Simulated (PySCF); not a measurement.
Compound: C3H6O2.
Bonds: O1–C2, C2–C3, C3–O4, O4–C5, C2–C5. Hydrogens: H6 on O1; H7 on C2; H8, H9 on C3; H10, H11 on C5.

The same species was optimised twice, with GFN2-xTB and with PBE0-D3(BJ)/def2-SVP (PySCF), and the same property calculations (PySCF, gas phase) were run on both structures.

```tsv
coordinate	GFN2-xTB	PBE0-D3(BJ)/def2-SVP	change
C3–H8 (Å)	1.095	1.109	+0.014
C5–H11 (Å)	1.095	1.109	+0.014
C3–H9 (Å)	1.092	1.103	+0.011
C5–H10 (Å)	1.092	1.103	+0.011
C2–H7 (Å)	1.090	1.100	+0.010
O4–C5 (Å)	1.430	1.424	-0.006
C3–O4 (Å)	1.430	1.423	-0.007
O1–C2 (Å)	1.389	1.384	-0.005
C2–C5 (Å)	1.540	1.538	-0.002
C2–C3 (Å)	1.540	1.538	-0.002
O1–H6 (Å)	0.966	0.964	-0.002
C3–C2–H7 (°)	114.5	112.7	-1.8
O1–C2–C3 (°)	118.2	120.1	+1.9
C2–C5–H11 (°)	114.3	112.5	-1.8
C5–C2–H7 (°)	114.4	112.7	-1.7
O1–C2–C5 (°)	118.4	120.1	+1.7
C2–C3–H8 (°)	114.1	112.4	-1.7
C2–C5–H10 (°)	116.6	118.1	+1.5
C2–C3–H9 (°)	116.7	118.2	+1.5
```

Rotational constants: A = 10624, B = 4621, C = 3725 MHz (GFN2-xTB) against A = 11010, B = 4531, C = 3652 MHz (PBE0-D3(BJ)/def2-SVP). Point groups within 0.08 Å: Cs and Cs.

On the GFN2-xTB structure: lowest singlet, TDDFT (eV) 6.87 [PBE0/def2-SVPD]; lowest triplet, Tamm–Dancoff (eV) 6.61 [PBE0/def2-SVPD]; isotropic polarisability (au) 43.5 [PBE0/def2-SVPD]; HOMO (eV) -7.55 [PBE0/def2-SVPD]; LUMO (eV) 0.50 [PBE0/def2-SVPD]; dipole (D) 0.42 [PBE0/def2-SVPD].

What do these properties become on the PBE0-D3(BJ)/def2-SVP structure?

```
                                    property           level  on GFN2-xTB  on PBE0-D3(BJ)/def2-SVP  change
                  lowest singlet, TDDFT (eV)  PBE0/def2-SVPD         6.87                     6.87    0.00
           lowest triplet, Tamm–Dancoff (eV)  PBE0/def2-SVPD         6.61                     6.64   +0.03
               isotropic polarisability (au)  PBE0/def2-SVPD         43.5                     44.1    +0.6
                                   HOMO (eV)  PBE0/def2-SVPD        -7.55                    -7.54   +0.01
                                   LUMO (eV)  PBE0/def2-SVPD         0.50                     0.47   -0.03
                                  dipole (D)  PBE0/def2-SVPD         0.42                     0.64   +0.22
energy, GFN2-xTB geometry as zero (kcal/mol)  PBE0/def2-SVPD          0.0                     -0.3    -0.3
```

The heavy atoms differ by 0.055 Å rms after alignment. Among all bonds C3–H8 and C5–H11 change most and about equally (+0.014 Å). Changes are differences of the printed values. Neither structure is proved a minimum here.

The values belong to the conformer `[OH:1][CH:2]1[CH2:3][O:4][CH2:5]1`: H–O1–C2–C3 50°.

Wall times with 11 atoms in the input: PBE0-D3(BJ)/def2-SVP geometry optimisation, 25 s; TDDFT PBE0/def2-SVPD (2 runs), 14 to 43 s each. They ran on one thread (processor not recorded). This isn't a like-for-like benchmark.
